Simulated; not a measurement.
## Molecular dynamics of CH5B

input.yaml

```yaml
crystal:
  periodic: [false, false, false]
  atoms:
    - { symbol: B, position_ang: [-0.000111, -0.018255, 0.029161] }
    - { symbol: C, position_ang: [-0.011765, -0.077398, 1.56103] }
    - { symbol: H, position_ang: [-0.965002, -0.373604, 2.026143] }
    - { symbol: H, position_ang: [0.828695, -0.611536, 2.031049] }
    - { symbol: H, position_ang: [0.128784, 0.992105, 1.851343] }
    - { symbol: H, position_ang: [1.035922, -0.094383, -0.58635] }
    - { symbol: H, position_ang: [-1.016522, 0.183072, -0.590875] }
basis:
  gaussian: { orbitals: def2-mTZVP }
hamiltonian:
  xc: lda
md:
  timestep: 0.25
  n_steps: 150
  ensemble: nvt_nose_hoover
  temperature: 700.0
  initial_velocities: maxwell_boltzmann
  seed: 900041
  nose_hoover: { tau: 100.0, chain_length: 5 }
```

Command:

```bash
$ dft run input.yaml --threads 1 --pin off --max-ram 2048MiB --backend cpu --events-out ev --progress --plain --runs-dir out
```

It starts from a relaxed structure.

Output, in part (one step line in 6, the closing report, with atoms numbered from 0):

```
md step     0: t =     0.00 fs  T =   700.0 K  F+E_penalty+E_count = -1775.34899118 eV  E_kin = 0.452410 eV  conserved = -1774.89658118 eV  (23 SCF iters)
md step     6: t =     1.50 fs  T =   538.6 K  F+E_penalty+E_count = -1775.24432296 eV  E_kin = 0.348110 eV  conserved = -1774.89621633 eV  (28 SCF iters)
md step    12: t =     3.00 fs  T =   308.9 K  F+E_penalty+E_count = -1775.09549551 eV  E_kin = 0.199615 eV  conserved = -1774.89591286 eV  (27 SCF iters)
md step    18: t =     4.50 fs  T =   241.6 K  F+E_penalty+E_count = -1775.05211775 eV  E_kin = 0.156117 eV  conserved = -1774.89609395 eV  (27 SCF iters)
md step    24: t =     6.00 fs  T =   231.3 K  F+E_penalty+E_count = -1775.04542992 eV  E_kin = 0.149499 eV  conserved = -1774.89612249 eV  (28 SCF iters)
md step    30: t =     7.50 fs  T =   230.1 K  F+E_penalty+E_count = -1775.04446973 eV  E_kin = 0.148685 eV  conserved = -1774.89611812 eV  (29 SCF iters)
md step    36: t =     9.00 fs  T =   252.3 K  F+E_penalty+E_count = -1775.05859655 eV  E_kin = 0.163063 eV  conserved = -1774.89605986 eV  (29 SCF iters)
md step    42: t =    10.50 fs  T =   352.3 K  F+E_penalty+E_count = -1775.12295790 eV  E_kin = 0.227694 eV  conserved = -1774.89608381 eV  (28 SCF iters)
md step    48: t =    12.00 fs  T =   491.5 K  F+E_penalty+E_count = -1775.21269378 eV  E_kin = 0.317645 eV  conserved = -1774.89635729 eV  (27 SCF iters)
md step    54: t =    13.50 fs  T =   490.9 K  F+E_penalty+E_count = -1775.21159027 eV  E_kin = 0.317278 eV  conserved = -1774.89624259 eV  (27 SCF iters)
md step    60: t =    15.00 fs  T =   393.5 K  F+E_penalty+E_count = -1775.14797316 eV  E_kin = 0.254326 eV  conserved = -1774.89616802 eV  (27 SCF iters)
md step    66: t =    16.50 fs  T =   267.7 K  F+E_penalty+E_count = -1775.06607708 eV  E_kin = 0.173001 eV  conserved = -1774.89607880 eV  (28 SCF iters)
md step    72: t =    18.00 fs  T =   189.2 K  F+E_penalty+E_count = -1775.01481962 eV  E_kin = 0.122248 eV  conserved = -1774.89593259 eV  (28 SCF iters)
md step    78: t =    19.50 fs  T =   260.6 K  F+E_penalty+E_count = -1775.06068274 eV  E_kin = 0.168418 eV  conserved = -1774.89601934 eV  (43 SCF iters)
md step    84: t =    21.00 fs  T =   407.6 K  F+E_penalty+E_count = -1775.15531161 eV  E_kin = 0.263429 eV  conserved = -1774.89632505 eV  (28 SCF iters)
md step    90: t =    22.50 fs  T =   414.1 K  F+E_penalty+E_count = -1775.15859656 eV  E_kin = 0.267657 eV  conserved = -1774.89630985 eV  (28 SCF iters)
md step    96: t =    24.00 fs  T =   322.1 K  F+E_penalty+E_count = -1775.09789632 eV  E_kin = 0.208185 eV  conserved = -1774.89591544 eV  (27 SCF iters)
md step   102: t =    25.50 fs  T =   386.8 K  F+E_penalty+E_count = -1775.13909532 eV  E_kin = 0.249959 eV  conserved = -1774.89618037 eV  (27 SCF iters)
md step   108: t =    27.00 fs  T =   441.3 K  F+E_penalty+E_count = -1775.17344544 eV  E_kin = 0.285233 eV  conserved = -1774.89636862 eV  (28 SCF iters)
md step   114: t =    28.50 fs  T =   327.7 K  F+E_penalty+E_count = -1775.09868152 eV  E_kin = 0.211812 eV  conserved = -1774.89609463 eV  (27 SCF iters)
md step   120: t =    30.00 fs  T =   227.7 K  F+E_penalty+E_count = -1775.03308915 eV  E_kin = 0.147189 eV  conserved = -1774.89589586 eV  (28 SCF iters)
md step   126: t =    31.50 fs  T =   302.3 K  F+E_penalty+E_count = -1775.08055410 eV  E_kin = 0.195350 eV  conserved = -1774.89597190 eV  (27 SCF iters)
md step   132: t =    33.00 fs  T =   489.9 K  F+E_penalty+E_count = -1775.20084349 eV  E_kin = 0.316644 eV  conserved = -1774.89626004 eV  (27 SCF iters)
md step   138: t =    34.50 fs  T =   570.3 K  F+E_penalty+E_count = -1775.25105110 eV  E_kin = 0.368562 eV  conserved = -1774.89639256 eV  (27 SCF iters)
md step   144: t =    36.00 fs  T =   455.9 K  F+E_penalty+E_count = -1775.17509252 eV  E_kin = 0.294641 eV  conserved = -1774.89616010 eV  (28 SCF iters)
md step   150: t =    37.50 fs  T =   326.4 K  F+E_penalty+E_count = -1775.08991412 eV  E_kin = 0.210979 eV  conserved = -1774.89600899 eV  (42 SCF iters)
Total energy: -1775.08994884 eV, -65.2333524206 hartree
Atom 0 at    -0.005380    -0.021675    -0.002641 Å, force    -0.910301     0.238773     2.482246 eV/Å
Atom 1 at     0.014204    -0.061124     1.569272 Å, force    -0.460563    -0.685802    -0.501901 eV/Å
Atom 2 at    -0.930595    -0.484309     1.913382 Å, force    -0.701371     0.159794     0.194047 eV/Å
Atom 3 at     0.735153    -0.586685     2.205887 Å, force     0.740374    -0.147960    -0.572986 eV/Å
Atom 4 at     0.030907     0.955529     1.960058 Å, force    -0.223679     0.737151     0.074992 eV/Å
Atom 5 at     0.950018    -0.199647    -0.561073 Å, force     1.853030    -0.389648    -1.440034 eV/Å
Atom 6 at    -1.026544     0.253529    -0.544099 Å, force    -0.297489     0.087691    -0.236362 eV/Å
Dipole moment:    -0.017302     0.015611     0.141225 e Å
```

The run went to its last step. The conserved energy stayed within 0.099 meV per atom of its start (net change 0.082 meV per atom), so the integration is sound. The mean temperature of the second half is 46 % below the set value. A run of 0.037 ps of so small a system gives no equilibrium averages.

The same pairs are bonded in the first frame and the last. Pairs count as bonded within 1.25 times the sum of covalent radii (0.12 Å more for H–H).

Last frame:

```xyz
7
Properties=species:S:1:pos:R:3
B -0.005 -0.022 -0.003
C 0.014 -0.061 1.569
H -0.931 -0.484 1.913
H 0.735 -0.587 2.206
H 0.031 0.956 1.960
H 0.950 -0.200 -0.561
H -1.026 0.254 -0.544
```

Run time: 97 s on 1 thread of Arm Neoverse V1, with other jobs on the host, peak memory 0.09 GiB.
